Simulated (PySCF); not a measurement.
C6H10 (charge +1 and doublet state).
Numbering: `[CH3:1][CH:2]([CH3:3])[CH:4]1[CH:5][CH+:6]1` (hydrogens: H7, H8, H9 on C1; H10 on C2; H11, H12, H13 on C3; H14 on C4; H15 on C5; H16 on C6)

Cartesian coordinates in Å at the GFN2-xTB level; atoms count from 1:
```
atom  x, y, z in Å
C1    -0.808    1.252    0.222
C2    -0.434   -0.207    0.323
C3    -1.466   -1.128   -0.293
C4     1.006   -0.535   -0.086
C5     2.276    0.061    0.464
C6     1.845    0.567   -0.660
H7    -0.953    1.555   -0.815
H8    -1.759    1.426    0.724
H9    -0.051    1.898    0.663
H10   -0.390   -0.477    1.399
H11   -2.450   -0.940    0.132
H12   -1.553   -0.939   -1.364
H13   -1.216   -2.176   -0.148
H14    1.098   -1.581   -0.372
H15    3.014   -0.085    1.216
H16    1.834    1.317   -1.416
```

The hyperfine couplings belong to this conformer and change with its torsions.

Computed with PySCF 2.14.0, UKS B3LYP, pcH-1 on C H, non-relativistic, mean-field spin-orbit, GIAO. One conformer (not necessarily the lowest) at the GFN2-xTB geometry, without solvent, vibrations or thermal averaging. A GFN2-xTB geometry isn't a minimum of the functional, and hyperfine couplings can be far from their values at a DFT geometry, by a factor of two or more for some ions and for spin on atoms past the first row. Stability of the SCF solution: not tested.

(1) The isotropic 13C couplings, averaged over equivalent nuclei, are +31.8, -20.1, +17.2, -1.6 MHz. Assign them to C1/C3; C2; C4; C5/C6.

(2) The isotropic 1H couplings, averaged over equivalent nuclei, are +214.7, +200.4, +16.3, +13.2 MHz. Assign them to H7 (×6); H10; H14; H15/H16.

## Answers

(1) 
```csv
site,a_iso (MHz),ρ(0) (bohr⁻³),position,distance from C5 (Å),spin population,largest |T| (MHz)
C1/C3,-1.6,-0.0014,3 bonds from C6,3.66,0.00,1.8
C2,+31.8,+0.0283,2 bonds from C6,2.73,+0.12,35.5
C4,-20.1,-0.0178,1 bond from C6,1.51,+0.14,48.3
C5/C6,+17.2,+0.0153,largest spin population,0.65,+0.27,56.6
```

(2) 
```csv
site,a_iso (MHz),ρ(0) (bohr⁻³),position,distance from C5 (Å),bound to,spin population there,largest |T| (MHz)
H7 (×6),+16.3,+0.0036,4 bonds from C6,4.07,C1/C3,0.00,4.0
H10,+214.7,+0.0480,"3 bonds from C5, on C2 of spin population +0.12",2.88,C2,+0.12,13.9
H14,+200.4,+0.0448,"2 bonds from C5, on C4 of spin population +0.14",2.19,C4,+0.14,22.4
H15/H16,+13.2,+0.0030,1 bond from C5,1.68,C5/C6,+0.27,17.7
```

ρ(0) is the spin density at the nucleus and T the dipolar tensor; entries for several nuclei are means. The Mulliken spin populations are largest on C5 (+0.28), C6 (+0.25), C4 (+0.14) and C2 (+0.12). Main spin sites, with 60 % or more of the largest population: C5, C6; positions count bonds from the nearest.

The spin density at the nucleus, in bohr⁻³, is negative for C4 (-0.0178) and C1/C3 (-0.0014), for instance. A restricted open-shell determinant has no negative spin density anywhere; here it arises because α and β orbitals differ (spin polarisation).

Nuclei that the bonding pattern makes equivalent are averaged, as if the motion that swaps them (rotation, inversion, ring flip) were fast. The six 1H nuclei of mean +16.3 MHz run from -0.4 to 35.1 MHz in the frozen geometry. The 1H value of +13.2 MHz is a mean of couplings from 10.6 to 15.8 MHz in this one geometry, not an average over conformers.

C5, the radical centre as drawn in `CC(C)C1[CH][CH+]1`, holds a spin population of +0.28 out of 1.

Run time: the PySCF run behind this (16 atoms in its input) took 45 s (wall time) on one thread of Arm Neoverse V2, with a peak memory of 0.93 GiB. The host was shared with other jobs, which can slow a run.
